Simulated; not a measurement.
Antifluorite Na2Se, treated with PBE-D3(BJ) (PAW).

Run with plane-wave cutoff 520 eV, 8×8×8 k mesh, Fermi–Dirac smearing 0.01 eV, scalar-relativistic PAW data made under PBE.

The direct gap at Γ against volume; x = 100 ln(V/25.155 Å³). One gap is withheld.

| V (Å³/atom) | x | gap (eV) |
|---|---|---|
| 23.645 | -6.19 | ? |
| 24.148 | -4.09 | 2.308 |
| 24.651 | -2.02 | 2.246 |
| 25.155 | 0.00 | 2.187 |
| 25.658 | 1.98 | 2.131 |
| 26.161 | 3.92 | 2.077 |
| 26.664 | 5.83 | 2.025 |

Q: Fit a straight line to the rows shown, give the volume deformation potential and predict the withheld gap.

A: Means of the 6 rows: x̄ = 0.937, ȳ = 2.1623 eV. Σ(x − x̄)(y − ȳ) = -1.9620 and Σ(x − x̄)² = 68.820, so the slope is -0.0285 eV per unit of x, and dE_g/d ln V = -2.9 eV. At x = -6.19: 2.1623 + (-0.0285) × (-6.19 − (0.937)) = 2.365 eV. The run gives 2.373 eV, 0.008 eV above the line, as the curve bends the same way over all rows.

Spin–orbit coupling is not included.
